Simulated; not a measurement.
# AlH5Si: reaction (1,1-elimination), part 4 of 4

How high is the barrier for the reaction (1,1-elimination)? Relax the two ends, then run a nudged elastic band between them. Meant to form: H3–Si2; to break: Al1–Si2, Al1–H3. The start is a guess near the saddle point, from which both ends are pulled out.

UKS PBE/def2-SVP. Earlier steps stand in the parts before.

**14. Frames and traces**

The trajectory, every 11 steps (energies from step 0):

| time (fs) | T (K) | potential energy change (meV/atom) | total energy change (meV/atom) | H3–Si2 (Å) | Al1–Si2 (Å) |
| --- | --- | --- | --- | --- | --- |
| 0.0 | 300 | 0.0 | 0.00 | 1.84 | 2.45 |
| 5.5 | 199 | 9.4 | 0.04 | 1.91 | 2.47 |
| 11.0 | 141 | 14.8 | 0.04 | 1.95 | 2.48 |
| 16.5 | 188 | 10.3 | 0.02 | 1.98 | 2.48 |
| 22.0 | 232 | 6.3 | 0.07 | 2.06 | 2.48 |
| 27.5 | 582 | -26.0 | 0.03 | 2.25 | 2.46 |
| 33.0 | 1171 | -80.3 | 0.04 | 2.54 | 2.43 |
| 38.5 | 2077 | -164.0 | -0.01 | 2.90 | 2.40 |
| 44.0 | 2329 | -187.4 | -0.06 | 3.27 | 2.38 |
| 49.5 | 1722 | -131.3 | 0.02 | 3.57 | 2.38 |
| 55.0 | 1369 | -98.7 | -0.01 | 3.72 | 2.40 |
| 60.5 | 1049 | -69.1 | 0.09 | 3.86 | 2.42 |
| 66.0 | 1707 | -130.0 | -0.06 | 3.99 | 2.44 |
| 71.5 | 1878 | -145.7 | -0.01 | 4.01 | 2.48 |
| 77.0 | 1683 | -127.7 | -0.02 | 3.99 | 2.52 |
| 82.5 | 1328 | -94.9 | 0.03 | 3.96 | 2.56 |
| 88.0 | 1229 | -85.7 | 0.02 | 3.77 | 2.59 |
| 93.5 | 1178 | -81.1 | -0.01 | 3.41 | 2.60 |
| 99.0 | 975 | -62.2 | 0.08 | 3.10 | 2.59 |
| 100.0 | 1003 | -64.8 | 0.06 | 3.07 | 2.58 |

time (fs), T (K) and a bar:
```
      0.0        300 ##
      4.5        199 #
      8.5        197 #
     13.0        120 
     17.5        209 #
     21.5        220 #
     26.0        487 #####
     30.5        822 #########
     35.0       1522 ###################
     39.0       2138 ###########################
     43.5       2354 ##############################
     48.0       1893 ########################
     52.0       1521 ###################
     56.5       1279 ################
     61.0       1063 #############
     65.0       1582 ####################
     69.5       1882 ########################
     74.0       1837 #######################
     78.5       1546 ###################
     82.5       1328 ################
     87.0       1260 ###############
     91.5       1184 ##############
     95.5       1116 #############
    100.0       1003 ############
```

The last frame stands with the bonds of end A.

**15. Dynamics from the top**

It starts at the highest inner image of the first converged band: 200 steps of 0.5 fs at constant energy, with velocities drawn for 100 K.

Contents of input.yaml:

```yaml
crystal:
  periodic: [false, false, false]
  atoms:
    - { symbol: Al, position_ang: [-1.49524, -0.593724, 0.494528] }
    - { symbol: Si, position_ang: [0.859755, -0.049934, 0.102871] }
    - { symbol: H, position_ang: [-0.710127, 0.604367, -0.597926] }
    - { symbol: H, position_ang: [-2.857583, -0.025517, -0.139563] }
    - { symbol: H, position_ang: [1.197516, 1.379431, 0.445101] }
    - { symbol: H, position_ang: [1.757763, -0.891596, 1.000908] }
    - { symbol: H, position_ang: [1.247916, -0.423126, -1.30592] }
magnetization:
  spin_polarized: true
basis:
  gaussian: { orbitals: def2-SVP }
hamiltonian:
  xc: pbe
md:
  timestep: 0.5
  n_steps: 200
  ensemble: nve
  temperature: 100.0
  initial_velocities: maxwell_boltzmann
  seed: 3408
```

Run with:

```console
$ dft run input.yaml --threads 2 --pin off --max-ram 3072MiB --backend cpu --events-out ev --progress --plain --runs-dir out
```

Output, cut to the lines that bear on the results:

```text
Warning: RAYON_NUM_THREADS=2 ignored (pool sized by the plan → 2); use --threads N
[...]
Functional definition: PBE
[...]
679 factors; their error is unknown
[...]
mean field -14540.49884281 eV, -534.3534765693 hartree, gradient 4.5e-5 eV, S^2 0.000000; 2 other end points of the search recorded, 0 dependent functions left out
[...]
reference -14540.49887924 eV, -534.3534779081 hartree; 16, 16 occupied and 45, 45 virtual orbitals, 679 factors
[...]
md step    96: t =    48.00 fs  T =   407.1 K  F+E_penalty+E_count = -14540.69711898 eV  E_kin = 0.263077 eV  conserved = -14540.43404226 eV  (31 SCF iters)
md step    97: t =    48.50 fs  T =   428.4 K  F+E_penalty+E_count = -14540.71082971 eV  E_kin = 0.276845 eV  conserved = -14540.43398465 eV  (30 SCF iters)
md step    98: t =    49.00 fs  T =   450.4 K  F+E_penalty+E_count = -14540.72503372 eV  E_kin = 0.291110 eV  conserved = -14540.43392333 eV  (30 SCF iters)
```

**16. The output, continued: dynamics from the highest image of the converged band**

The log, continued, cut to the lines that bear on the results:

```text
md step    99: t =    49.50 fs  T =   474.8 K  F+E_penalty+E_count = -14540.74071314 eV  E_kin = 0.306848 eV  conserved = -14540.43386527 eV  (30 SCF iters)
[...]
md step   124: t =    62.00 fs  T =  1907.5 K  F+E_penalty+E_count = -14541.66734228 eV  E_kin = 1.232834 eV  conserved = -14540.43450848 eV  (27 SCF iters)
[...]
Atom 3 at    -1.788226    -1.567160     1.473076 Å, force     0.629539    -0.030001     0.101479 eV/Å
Atom 4 at     1.772176     1.125500     0.740822 Å, force    -0.698303    -0.560174    -0.283954 eV/Å
Atom 5 at     0.832974    -1.172671     1.208308 Å, force     0.657703     0.175091    -0.053288 eV/Å
Atom 6 at     1.886385    -0.641569    -0.961316 Å, force    -0.511615     0.133840     0.113998 eV/Å
Dipole moment:     0.137780     0.199890    -0.190810 e Å
```

Run time: 3.6 min. Hardware: 2 threads of Arm Neoverse V1, shared host; peak memory 0.11 GiB.

**17. The trajectory**

One step in 11; energies are changes from step 0:

| time (fs) | T (K) | potential energy change (meV/atom) | total energy change (meV/atom) | H3–Si2 (Å) | Al1–Si2 (Å) |
| --- | --- | --- | --- | --- | --- |
| 0.0 | 100 | 0.0 | 0.00 | 1.84 | 2.45 |
| 5.5 | 35 | 6.0 | 0.04 | 1.86 | 2.46 |
| 11.0 | 35 | 6.1 | 0.04 | 1.89 | 2.47 |
| 16.5 | 62 | 3.5 | 0.01 | 1.90 | 2.48 |
| 22.0 | 55 | 4.2 | 0.03 | 1.88 | 2.48 |
| 27.5 | 30 | 6.5 | 0.06 | 1.87 | 2.47 |
| 33.0 | 80 | 1.9 | 0.03 | 1.90 | 2.46 |
| 38.5 | 139 | -3.6 | 0.01 | 1.99 | 2.44 |
| 44.0 | 194 | -8.6 | 0.06 | 2.10 | 2.41 |
| 49.5 | 475 | -34.6 | 0.05 | 2.23 | 2.38 |
| 55.0 | 1064 | -89.0 | 0.01 | 2.45 | 2.36 |
| 60.5 | 1738 | -151.3 | -0.02 | 2.78 | 2.35 |
| 66.0 | 2113 | -185.9 | -0.02 | 3.12 | 2.37 |
| 71.5 | 1999 | -175.4 | -0.04 | 3.43 | 2.41 |
| 77.0 | 1419 | -121.8 | 0.00 | 3.77 | 2.45 |
| 82.5 | 1080 | -90.4 | 0.06 | 4.00 | 2.49 |
| 88.0 | 1523 | -131.5 | -0.06 | 4.05 | 2.52 |
| 93.5 | 1443 | -124.0 | -0.03 | 4.13 | 2.55 |
| 99.0 | 1104 | -92.7 | 0.03 | 4.21 | 2.58 |
| 100.0 | 1084 | -90.8 | 0.03 | 4.21 | 2.59 |

time (fs), T (K) and a bar:
```
      0.0        100 #
      4.5         28 
      8.5         71 #
     13.0         37 
     17.5         44 
     21.5         44 
     26.0         52 
     30.5         76 #
     35.0         71 #
     39.0        148 ##
     43.5        174 ##
     48.0        407 #####
     52.0        672 #########
     56.5       1253 ##################
     61.0       1800 #########################
     65.0       2087 ##############################
     69.5       2120 ##############################
     74.0       1725 ########################
     78.5       1275 ##################
     82.5       1080 ###############
     87.0       1467 #####################
     91.5       1504 #####################
     95.5       1324 ###################
    100.0       1084 ###############
```

The last frame stands with the bonds of end A.

**18. Summary of results**

This closing draws on all 4 parts.

```
                                quantity                                         value
                                   end A                       5 moves, 0.474 eV lower
                                   end B                       6 moves, 0.074 eV lower
            first band: barrier forwards                                      1.673 eV
           first band: barrier backwards                                      0.501 eV
first band: second end relative to first                                     +1.172 eV
               first band: highest image                         4 of 0 to 6, climbing
             first band: band iterations                                            18
                      pieces at the ends                           AlH5Si → H4Si + AlH
              imaginary modes at the top                                     414i cm⁻¹
                             second band  not converged, 60 iterations, 5 inner images
             time, first and second band                           1.7 min and 5.2 min
       trajectory at 300 K, after 100 fs            with the bonds of end A, at 1003 K
       trajectory at 100 K, after 100 fs            with the bonds of end A, at 1084 K
```

In words: In the first band: the top lies 1.67 eV above the first end, or 65 kT at room temperature; with a typical attempt rate of 10^13 per second that is roughly 10^-15 events a second. The second end lies 1.17 eV above the first, so the way back costs 0.50 eV. By distance, end A alone has Al1–Si2, Al1–H3 and end B alone has Si2–H3. One imaginary mode, as a first-order saddle point has. As for the second band: the largest step an iteration is set far from the usual value. These are electronic energies, with no zero-point or thermal terms. Semilocal functionals tend to give barriers that are too low.
